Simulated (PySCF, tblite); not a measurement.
# C4H9F: bond homolysis

Wanted: bond homolysis for C4H9F (`CC(C)(C)F`).

Computed with tblite 0.8.0 and PySCF 2.14.0 and routines of our own; the level stands in each step. Atoms count from 0.

### 1 The starting structure

14 atoms, charge 0, multiplicity 1; geometry from: start built from the parent or by distance geometry.

### 2 Relaxing the molecule with GFN2-xTB

What the job is given:

```
{"job": {"kind": "relax", "xc": "GFN2-xTB", "basis": "xTB"}, "charge": 0, "multiplicity": 1}
C      1.268800    -0.012800    -0.699300
C      0.078200    -0.108400     0.246300
C     -0.913700    -1.151900    -0.155500
C     -0.500900     1.251600     0.521500
F      0.657600    -0.547800     1.476400
H      0.942500    -0.188800    -1.752000
H      1.700300     0.998600    -0.643100
H      2.039200    -0.720600    -0.355900
H     -1.544200    -0.829900    -1.010100
H     -1.543600    -1.365800     0.763800
H     -0.375000    -2.092200    -0.374100
H      0.339900     1.914600     0.765100
H     -1.043700     1.687400    -0.288300
H     -1.106800     1.165100     1.460900
```

Command:

```console
$ OMP_NUM_THREADS=1 python redox_run.py task.json out
```

One launch serves the whole session: the jobs run in the order shown.

Log:

```text
step      E/eV     max force
  0    -486.74134    1.867
  1    -486.86165    0.622
  2    -486.88974    0.401
  3    -486.91226    0.388
  4    -486.92796    0.284
  5    -486.93715    0.260
  6    -486.94419    0.213
  7    -486.95012    0.168
  8    -486.95454    0.175
  9    -486.95872    0.165
 10    -486.96304    0.234
 11    -486.96688    0.206
 12    -486.96982    0.167
 13    -486.97235    0.154
 14    -486.97525    0.155
 15    -486.97820    0.179
 16    -486.98014    0.106
 17    -486.98109    0.087
 18    -486.98177    0.079
 19    -486.98263    0.087
 20    -486.98378    0.112
 21    -486.98524    0.098
 22    -486.98706    0.129
 23    -486.98953    0.151
 24    -486.99288    0.193
 25    -486.99678    0.199
 26    -487.00062    0.136
 27    -487.00387    0.145
 28    -487.00692    0.136
 29    -487.00976    0.122
 30    -487.01204    0.107
 31    -487.01309    0.169
 32    -487.01465    0.133
 33    -487.01568    0.101
 34    -487.01732    0.056
 35    -487.01770    0.061
 36    -487.01851    0.067
 37    -487.01913    0.058
 38    -487.01986    0.051
 39    -487.02031    0.043
 40    -487.02059    0.043
 41    -487.02084    0.044
 42    -487.02119    0.043
 43    -487.02153    0.039
 44    -487.02173    0.026
 45    -487.02185    0.027
 46    -487.02196    0.019
 47    -487.02205    0.021
 48    -487.02212    0.021
 49    -487.02217    0.017
 50    -487.02223    0.019
 51    -487.02232    0.021
 52    -487.02246    0.039
 53    -487.02268    0.051
 54    -487.02301    0.048
 55    -487.02343    0.051
 56    -487.02381    0.040
 57    -487.02409    0.045
 58    -487.02426    0.053
 59    -487.02442    0.034
 60    -487.02455    0.026
 61    -487.02474    0.024
 62    -487.02479    0.020
 63    -487.02484    0.012
 64    -487.02486    0.011
 65    -487.02487    0.010
```

Along the way: (not every step is listed)

```tsv
step	energy from step 0 (eV)	largest force (eV/Å)
0	0.0000	1.8666
1	-0.1203	0.6223
2	-0.1484	0.4006
3	-0.1709	0.3876
4	-0.1866	0.2840
5	-0.1958	0.2603
6	-0.2029	0.2128
7	-0.2088	0.1683
8	-0.2132	0.1749
13	-0.2310	0.1545
18	-0.2404	0.0793
23	-0.2482	0.1513
28	-0.2656	0.1355
33	-0.2743	0.1012
38	-0.2785	0.0506
43	-0.2802	0.0385
48	-0.2808	0.0215
53	-0.2813	0.0507
58	-0.2829	0.0531
60	-0.2832	0.0265
61	-0.2834	0.0235
62	-0.2835	0.0202
63	-0.2835	0.0122
64	-0.2835	0.0110
65	-0.2835	0.0099
```

Distances of close pairs at the start and the end, largest changes first:

```tsv
bond	before (Å)	after (Å)	change (Å)
C2–H9	1.135	1.087	-0.047
C3–H13	1.121	1.087	-0.034
C0–H5	1.116	1.086	-0.030
C1–C2	1.495	1.525	+0.030
C1–F4	1.429	1.400	-0.029
C2–H8	1.110	1.086	-0.024
C1–C3	1.504	1.525	+0.021
C3–H12	1.068	1.086	+0.018
```

The next job starts from the end point, and lists it.

### 3 Infrared spectrum with GFN2-xTB

What the job is given:

```
{"job": {"kind": "ir", "xc": "GFN2-xTB", "basis": "xTB"}, "charge": 0, "multiplicity": 1}
C      1.266179     0.004187    -0.730714
C      0.148973    -0.091528     0.302400
C     -0.854859    -1.183255    -0.051763
C     -0.533190     1.253852     0.525020
F      0.743136    -0.456974     1.516291
H      0.856063     0.280471    -1.697534
H      1.994821     0.751518    -0.426214
H      1.772992    -0.953650    -0.820286
H     -1.378802    -0.924743    -0.967311
H     -1.578985    -1.297297     0.751416
H     -0.341581    -2.131620    -0.191691
H      0.196268     1.990463     0.853049
H     -0.992782     1.595320    -0.397839
H     -1.299589     1.162310     1.290843
```

Log:

```text
mode    cm-1     km/mol
  1     139.5      0.00
  2     203.5      0.01
  3     204.5      0.01
  4     319.5      2.66
  5     320.3      2.64
  6     393.8      3.38
  7     447.0      4.58
  8     448.1      4.48
  9     778.0     13.80
 10     887.3     35.69
 11     950.7      1.93
 12     950.9      1.91
 13     960.8      0.01
 14    1029.0      0.91
 15    1029.3      0.92
 16    1201.3     98.86
 17    1252.7     50.01
 18    1253.3     49.88
 19    1394.9     12.55
 20    1395.0     12.72
 21    1413.5     10.58
 22    1466.2      0.00
 23    1482.1      0.77
 24    1482.5      0.84
 25    1485.2      1.89
 26    1485.5      2.04
 27    1503.8      7.94
 28    3038.1      0.08
 29    3043.6     16.88
 30    3043.8     14.34
 31    3047.2     24.56
 32    3048.2     22.71
 33    3048.5     27.80
 34    3051.5     11.37
 35    3052.3     10.40
 36    3058.8     73.84
ZPE 318.866  H(298)-E 338.881  G(298)-E 244.572 kJ/mol  S 316.31 J/(mol K)
```

The strongest bands and the atoms that carry them (share of the mass-weighted mode):

```tsv
cm⁻¹	km/mol	atoms
887	35.7	C1 24 %, F4 23 %
1201	98.9	C1 45 %
1253	50.0	C1 58 %
1253	49.9	C1 58 %
3047	24.6	H9 42 %, H10 37 %
3048	22.7	H11 42 %, H13 40 %
3048	27.8	H6 45 %, H7 35 %
3059	73.8	H5 38 %, H12 28 %, H8 26 %
```

### 4 Relaxing the molecule at PBE0-D3(BJ)/def2-SVP

Settings changed since step 3:

```diff
@@ -1,2 +1,2 @@
-{"job": {"kind": "ir", "xc": "GFN2-xTB", "basis": "xTB"}, "charge": 0, "multiplicity": 1}
+{"job": {"xc": "PBE0", "basis": "def2-SVP", "d3": "d3bj", "grid": 1, "kind": "geom"}, "charge": 0, "multiplicity": 1}
 C      1.266179     0.004187    -0.730714
```

Log:

```text
step   0  E = -257.22359549  max force = 0.012420
step   1  E = -257.22469939  max force = 0.001591
step   2  E = -257.22471458  max force = 0.000113
step   3  E = -257.22471759  max force = 0.000260
optimisation converged
```

Run time: 30 s. Hardware: 1 thread of Arm Neoverse N1, shared host.

Along the way:

```tsv
step	energy from step 0 (eV)	largest force component (eV/Å)
0	0.0000	0.6387
1	-0.0300	0.0818
2	-0.0305	0.0058
3	-0.0305	0.0134
```

Close pairs (by a distance rule), those that changed most:

```tsv
bond	before (Å)	after (Å)	change (Å)
C0–H5	1.086	1.100	+0.014
C3–H12	1.086	1.100	+0.014
C2–H8	1.086	1.100	+0.014
C0–H6	1.087	1.100	+0.012
C3–H13	1.087	1.100	+0.012
C3–H11	1.087	1.100	+0.012
C0–H7	1.087	1.100	+0.012
C2–H10	1.087	1.100	+0.012
```

The final coordinates are the input of the step that follows.

```tsv
at the end point	value
point group (found at 0.08 Å tolerance)	C3v
rotational constants (GHz, main isotopes)	4.747, 4.747, 4.537
dipole moment (D)	1.78
```

### 5 Harmonic vibrations (C4H9F): PBE0-D3(BJ)/def2-SVP

What the job is given:

```
{"job": {"xc": "PBE0", "basis": "def2-SVP", "d3": "d3bj", "grid": 2, "kind": "hessian"}, "charge": 0, "multiplicity": 1}
C      1.249650     0.006140    -0.751469
C      0.152604    -0.089840     0.294162
C     -0.850280    -1.182317    -0.032908
C     -0.523170     1.248947     0.533489
F      0.768926    -0.452461     1.494525
H      0.836623     0.286671    -1.731484
H      1.991410     0.762265    -0.455689
H      1.763601    -0.960790    -0.852795
H     -1.382826    -0.960291    -0.969306
H     -1.589635    -1.273469     0.776039
H     -0.337931    -2.149115    -0.143530
H      0.219423     1.998132     0.844372
H     -1.020358     1.608032    -0.379489
H     -1.276900     1.158884     1.329219
```

Log:

```text
coarse grid: 11016 points
cycle   1  E = -257.1232359723  dE =  2.342e-01  |g| = 5.582e-01  |ddm| = 3.422e+00
cycle   2  E = -257.0971854169  dE =  2.605e-02  |g| = 7.086e-01  |ddm| = 1.218e+00
cycle   3  E = -257.1865343282  dE = -8.935e-02  |g| = 7.200e-02  |ddm| = 6.901e-01
cycle   4  E = -257.1875269937  dE = -9.927e-04  |g| = 2.303e-02  |ddm| = 7.771e-02
cycle   5  E = -257.1876489990  dE = -1.220e-04  |g| = 1.964e-03  |ddm| = 2.378e-02
cycle   6  E = -257.1876496800  dE = -6.810e-07  |g| = 2.549e-04  |ddm| = 1.928e-03
final grid: 104784 points
cycle   7  E = -257.2246837296  dE = -2.677e-05  |g| = 8.537e-03  |ddm| = 2.507e-02
cycle   8  E = -257.2246729203  dE =  1.081e-05  |g| = 1.137e-02  |ddm| = 1.785e-02
cycle   9  E = -257.2247013766  dE = -2.846e-05  |g| = 1.055e-03  |ddm| = 9.944e-03
cycle  10  E = -257.2247015843  dE = -2.077e-07  |g| = 1.437e-04  |ddm| = 1.091e-03
cycle  11  E = -257.2247015880  dE = -3.645e-09  |g| = 1.907e-05  |ddm| = 1.391e-04
cycle  12  E = -257.2247015881  dE = -7.822e-11  |g| = 7.526e-06  |ddm| = 3.530e-05
converged SCF energy = -257.2247015881

mode    cm-1
  1     191.0
  2     254.3
  3     254.8
  4     336.4
  5     336.7
  6     407.3
  7     464.5
  8     464.6
  9     776.4
 10     922.8
 11     922.9
 12     937.2
 13     946.4
 14    1034.5
 15    1034.5
 16    1242.2
 17    1281.4
 18    1281.5
 19    1388.3
 20    1388.5
 21    1400.6
 22    1435.0
 23    1452.8
 24    1452.8
 25    1467.5
 26    1467.8
 27    1490.7
 28    3062.8
 29    3063.0
 30    3068.7
 31    3165.8
 32    3166.0
 33    3166.2
 34    3169.7
 35    3169.7
 36    3172.9
ZPE 324.416  H(298)-E 343.602  G(298)-E 251.350 kJ/mol  S 309.42 J/(mol K)
```

It took 7.1 min on 1 thread of Arm Neoverse N1, shared host; peak memory 1.6 GiB.

Zero-point energy 324.42 kJ/mol (xTB gave 318.87).

### 6 Single point (C4H9F): M06-2X/def2-TZVP

Geometry: PBE0-D3(BJ)/def2-SVP.

Settings changed since step 5:

```diff
@@ -1,2 +1,2 @@
-{"job": {"xc": "PBE0", "basis": "def2-SVP", "d3": "d3bj", "grid": 2, "kind": "hessian"}, "charge": 0, "multiplicity": 1}
+{"job": {"kind": "sp", "xc": "M06-2X", "basis": "def2-TZVP", "grid": 3}, "charge": 0, "multiplicity": 1}
 C      1.249650     0.006140    -0.751469
```

Log:

```text
coarse grid: 48272 points
cycle   1  E = -257.6250776497  dE =  4.635e-01  |g| = 5.272e-01  |ddm| = 2.436e+00
cycle   2  E = -257.6302954062  dE = -5.218e-03  |g| = 5.812e-01  |ddm| = 7.262e-01
cycle   3  E = -257.6805972801  dE = -5.030e-02  |g| = 5.869e-02  |ddm| = 3.634e-01
cycle   4  E = -257.6810975567  dE = -5.003e-04  |g| = 2.872e-02  |ddm| = 5.163e-02
cycle   5  E = -257.6812764425  dE = -1.789e-04  |g| = 3.511e-03  |ddm| = 2.230e-02
cycle   6  E = -257.6812793759  dE = -2.933e-06  |g| = 4.024e-04  |ddm| = 4.007e-03
final grid: 159008 points
cycle   7  E = -257.6825495934  dE = -9.008e-06  |g| = 1.419e-03  |ddm| = 1.459e-02
cycle   8  E = -257.6825497971  dE = -2.038e-07  |g| = 1.190e-03  |ddm| = 2.269e-03
cycle   9  E = -257.6825500477  dE = -2.506e-07  |g| = 1.501e-04  |ddm| = 8.213e-04
cycle  10  E = -257.6825500507  dE = -2.954e-09  |g| = 1.037e-04  |ddm| = 2.042e-04
cycle  11  E = -257.6825500527  dE = -1.956e-09  |g| = 1.002e-05  |ddm| = 7.607e-05
converged SCF energy = -257.6825500527
```

Run time: 43 s. Hardware: 1 thread of Arm Neoverse N1, shared host; peak memory 0.88 GiB.

### 7 Optimising the geometry with GFN2-xTB

This step treats C4H9 radical, labelled `C[C](C)C` (the label fixes atoms and charge, not where charge and spin sit).

What the job is given:

```
{"job": {"kind": "relax", "xc": "GFN2-xTB", "basis": "xTB"}, "charge": 0, "multiplicity": 2}
C      1.265900     0.000000    -0.756800
C      0.141900    -0.081200     0.271100
C     -0.832800    -1.189900    -0.029700
C     -0.525700     1.263600     0.512900
H      0.833400     0.282800    -1.720100
H      1.980400     0.760500    -0.464500
H      1.764000    -0.955000    -0.863800
H     -1.371400    -0.951300    -0.964300
H     -1.580600    -1.280300     0.774800
H     -0.347300    -2.151800    -0.138200
H      0.212500     1.994200     0.837500
H     -1.028800     1.601300    -0.379600
H     -1.288100     1.161200     1.345800
```

Log:

```text
step      E/eV     max force
  0    -355.69540    1.996
  1    -355.78926    0.952
  2    -355.81164    0.428
  3    -355.82240    0.260
  4    -355.82978    0.309
  5    -355.84162    0.435
  6    -355.86253    0.625
  7    -355.89061    0.575
  8    -355.90716    0.382
  9    -355.91812    0.292
 10    -355.92922    0.225
 11    -355.93231    0.179
 12    -355.93572    0.106
 13    -355.93753    0.069
 14    -355.93825    0.058
 15    -355.93848    0.044
 16    -355.93870    0.031
 17    -355.93888    0.028
 18    -355.93894    0.015
 19    -355.93896    0.006
```

Relaxation path:

```tsv
step	energy from step 0 (eV)	largest force (eV/Å)
0	0.0000	1.9962
1	-0.0939	0.9515
2	-0.1162	0.4284
3	-0.1270	0.2600
4	-0.1344	0.3086
5	-0.1462	0.4346
6	-0.1671	0.6252
7	-0.1952	0.5747
8	-0.2118	0.3815
9	-0.2227	0.2918
10	-0.2338	0.2250
11	-0.2369	0.1789
12	-0.2403	0.1065
13	-0.2421	0.0695
14	-0.2428	0.0576
15	-0.2431	0.0436
16	-0.2433	0.0309
17	-0.2435	0.0279
18	-0.2435	0.0151
19	-0.2436	0.0061
```

Distances of close pairs at the start and the end, largest changes first:

```tsv
bond	before (Å)	after (Å)	change (Å)
C3–H12	1.134	1.089	-0.044
C0–C1	1.525	1.485	-0.040
C1–C3	1.521	1.485	-0.036
C1–C2	1.507	1.485	-0.021
C3–H11	1.079	1.099	+0.020
C2–H8	1.102	1.090	-0.013
C0–H6	1.082	1.090	+0.007
C2–H9	1.083	1.090	+0.007
```

The final coordinates are the input of the step that follows.

### 8 Vibrational analysis with GFN2-xTB

What the job is given:

```
{"job": {"kind": "ir", "xc": "GFN2-xTB", "basis": "xTB"}, "charge": 0, "multiplicity": 2}
C      1.261897     0.013419    -0.785761
C      0.005211    -0.003413     0.005543
C     -0.872488    -1.200051    -0.051201
C     -0.543337     1.276177     0.522896
H      1.075715     0.276617    -1.836274
H      1.962043     0.748888    -0.390642
H      1.739733    -0.965907    -0.782210
H     -1.516402    -1.188966    -0.941545
H     -1.528747    -1.244161     0.817452
H     -0.282555    -2.115071    -0.094487
H      0.255634     1.937409     0.857292
H     -1.107177     1.817183    -0.249771
H     -1.226092     1.102096     1.353864
```

Log:

```text
mode    cm-1     km/mol
  1      49.9      0.00
  2      76.6      0.12
  3      79.0      0.11
  4     228.9     10.35
  5     377.8      0.05
  6     378.0      0.05
  7     819.8      0.23
  8     961.0      0.52
  9     961.0      0.50
 10     971.8      0.00
 11    1021.4      0.95
 12    1021.7      0.90
 13    1076.0      4.41
 14    1310.4     40.17
 15    1310.8     40.26
 16    1395.5      2.75
 17    1395.7      2.73
 18    1416.7      0.80
 19    1471.9      0.22
 20    1472.3      0.24
 21    1476.7      0.01
 22    1488.1      8.19
 23    1488.9      1.17
 24    1489.1      1.20
 25    2855.9     18.39
 26    2856.4     18.28
 27    2865.5    105.72
 28    3000.6      2.29
 29    3001.1     13.32
 30    3002.1     14.75
 31    3003.9     18.10
 32    3007.9     95.62
 33    3008.7     98.56
ZPE 301.106  H(298)-E 321.369  G(298)-E 225.303 kJ/mol  S 322.21 J/(mol K)
```

The strongest bands and the atoms that carry them (share of the mass-weighted mode):

```tsv
cm⁻¹	km/mol	atoms
1310	40.2	C1 61 %
1311	40.3	C1 61 %
2856	18.4	H11 64 %, H4 18 %, H7 11 %
2856	18.3	H7 49 %, H4 43 %
2866	105.7	H7 32 %, H4 31 %, H11 28 %
3004	18.1	H9 25 %, H5 21 %, H12 21 %, H10 17 %
3008	95.6	H5 32 %, H6 21 %, H9 17 %, H10 15 %
3009	98.6	H12 38 %, H8 28 %, H9 17 %
```

### 9 Optimising the geometry at PBE0-D3(BJ)/def2-SVP

This step treats C4H9 radical, labelled `C[C](C)C` (the label fixes atoms and charge, not where charge and spin sit).

Settings changed since step 8:

```diff
@@ -1,2 +1,2 @@
-{"job": {"kind": "ir", "xc": "GFN2-xTB", "basis": "xTB"}, "charge": 0, "multiplicity": 2}
+{"job": {"xc": "PBE0", "basis": "def2-SVP", "d3": "d3bj", "grid": 1, "kind": "geom"}, "charge": 0, "multiplicity": 2}
 C      1.261897     0.013419    -0.785761
```

Log:

```text
step   0  E = -157.49026702  max force = 0.007913
step   1  E = -157.49140434  max force = 0.001904
step   2  E = -157.49142542  max force = 0.000107
step   3  E = -157.49142732  max force = 0.000111
optimisation converged
```

Wall time 32 s (1 thread of Arm Neoverse N1, shared host).

Step by step:

```tsv
step	energy from step 0 (eV)	largest force component (eV/Å)
0	0.0000	0.4069
1	-0.0309	0.0979
2	-0.0315	0.0055
3	-0.0316	0.0057
```

Close pairs (by a distance rule), those that changed most:

```tsv
bond	before (Å)	after (Å)	change (Å)
C2–H7	1.099	1.112	+0.013
C0–H4	1.099	1.112	+0.013
C3–H11	1.099	1.112	+0.013
C3–H12	1.089	1.102	+0.013
C2–H9	1.090	1.102	+0.013
C2–H8	1.090	1.102	+0.012
C0–H6	1.090	1.102	+0.012
C0–H5	1.090	1.102	+0.012
```

The next job starts from the end point, and lists it.

```tsv
at the end point	value
point group (found at 0.08 Å tolerance)	C3v
rotational constants (GHz, main isotopes)	8.019, 8.009, 4.350
dipole moment (D)	0.25
⟨S²⟩	0.755
```

### 10 Harmonic vibrations (C4H9 radical): PBE0-D3(BJ)/def2-SVP

What the job is given:

```
{"job": {"xc": "PBE0", "basis": "def2-SVP", "d3": "d3bj", "grid": 2, "kind": "hessian"}, "charge": 0, "multiplicity": 2}
C      1.265659     0.013994    -0.781165
C      0.022686    -0.013915     0.039241
C     -0.872047    -1.201102    -0.054738
C     -0.537954     1.271968     0.539983
H      1.057835     0.283840    -1.839234
H      1.987867     0.757441    -0.406837
H      1.763819    -0.968881    -0.803741
H     -1.509548    -1.169022    -0.964699
H     -1.559522    -1.265365     0.804197
H     -0.300490    -2.141821    -0.109248
H      0.253759     1.962262     0.873501
H     -1.110317     1.808982    -0.247154
H     -1.235076     1.116487     1.379257
```

Log:

```text
coarse grid: 9928 points
cycle   1  E = -157.4303789991  dE =  7.844e-02  |g| = 2.417e-01  |ddm| = 2.405e+00
cycle   2  E = -157.4304153701  dE = -3.637e-05  |g| = 2.576e-01  |ddm| = 5.786e-01
cycle   3  E = -157.4672439214  dE = -3.683e-02  |g| = 1.756e-02  |ddm| = 3.152e-01
cycle   4  E = -157.4674201074  dE = -1.762e-04  |g| = 1.406e-02  |ddm| = 3.766e-02
cycle   5  E = -157.4675281570  dE = -1.080e-04  |g| = 2.131e-03  |ddm| = 1.928e-02
cycle   6  E = -157.4675329235  dE = -4.766e-06  |g| = 8.062e-04  |ddm| = 5.190e-03
final grid: 93184 points
cycle   7  E = -157.4914509272  dE = -2.047e-05  |g| = 4.822e-03  |ddm| = 1.736e-02
cycle   8  E = -157.4914487591  dE =  2.168e-06  |g| = 5.246e-03  |ddm| = 1.081e-02
cycle   9  E = -157.4914636579  dE = -1.490e-05  |g| = 2.194e-04  |ddm| = 5.760e-03
cycle  10  E = -157.4914636824  dE = -2.450e-08  |g| = 1.036e-04  |ddm| = 3.649e-04
cycle  11  E = -157.4914636899  dE = -7.501e-09  |g| = 2.315e-05  |ddm| = 1.593e-04
cycle  12  E = -157.4914636907  dE = -7.443e-10  |g| = 7.475e-06  |ddm| = 7.234e-05
cycle  13  E = -157.4914636907  dE = -6.338e-11  |g| = 2.234e-06  |ddm| = 1.955e-05
converged SCF energy = -157.4914636907

mode    cm-1
  1     131.4
  2     131.8
  3     132.7
  4     264.3
  5     383.1
  6     383.6
  7     788.5
  8     920.0
  9     920.1
 10     954.7
 11    1008.5
 12    1009.1
 13    1079.2
 14    1305.1
 15    1305.5
 16    1384.3
 17    1384.4
 18    1397.0
 19    1435.5
 20    1440.0
 21    1440.1
 22    1457.7
 23    1466.1
 24    1466.5
 25    2967.4
 26    2967.7
 27    2976.4
 28    3079.9
 29    3080.0
 30    3080.1
 31    3135.8
 32    3138.3
 33    3138.4
ZPE 305.964  H(298)-E 325.200  G(298)-E 231.578 kJ/mol  S 314.01 J/(mol K)
```

Wall time 9.7 min (1 thread of Arm Neoverse N1, shared host); peak memory 1.7 GiB.

Zero-point energy 305.96 kJ/mol (xTB gave 301.11).

### 11 Single point (C4H9 radical): M06-2X/def2-TZVP

Geometry: PBE0-D3(BJ)/def2-SVP.

Settings changed since step 10:

```diff
@@ -1,2 +1,2 @@
-{"job": {"xc": "PBE0", "basis": "def2-SVP", "d3": "d3bj", "grid": 2, "kind": "hessian"}, "charge": 0, "multiplicity": 2}
+{"job": {"kind": "sp", "xc": "M06-2X", "basis": "def2-TZVP", "grid": 3}, "charge": 0, "multiplicity": 2}
 C      1.265659     0.013994    -0.781165
```

Log:

```text
coarse grid: 42968 points
cycle   1  E = -157.7306711372  dE =  2.890e-01  |g| = 2.042e-01  |ddm| = 1.702e+00
cycle   2  E = -157.7460080084  dE = -1.534e-02  |g| = 1.448e-01  |ddm| = 2.760e-01
cycle   3  E = -157.7570734621  dE = -1.107e-02  |g| = 2.872e-02  |ddm| = 1.620e-01
cycle   4  E = -157.7577461550  dE = -6.727e-04  |g| = 1.054e-02  |ddm| = 3.947e-02
cycle   5  E = -157.7578247698  dE = -7.861e-05  |g| = 4.323e-03  |ddm| = 1.667e-02
cycle   6  E = -157.7578440982  dE = -1.933e-05  |g| = 8.607e-04  |ddm| = 7.295e-03
cycle   7  E = -157.7578448405  dE = -7.423e-07  |g| = 3.065e-04  |ddm| = 2.202e-03
final grid: 144744 points
cycle   8  E = -157.7587364305  dE = -7.653e-06  |g| = 9.730e-04  |ddm| = 1.207e-02
cycle   9  E = -157.7587366588  dE = -2.284e-07  |g| = 7.861e-04  |ddm| = 1.708e-03
cycle  10  E = -157.7587369380  dE = -2.792e-07  |g| = 5.264e-05  |ddm| = 5.295e-04
cycle  11  E = -157.7587369413  dE = -3.301e-09  |g| = 1.485e-05  |ddm| = 2.030e-04
converged SCF energy = -157.7587369413
```

It took 52 s on 1 thread of Arm Neoverse N1, shared host; peak memory 0.84 GiB.

(Continued in part 2 of 4.)
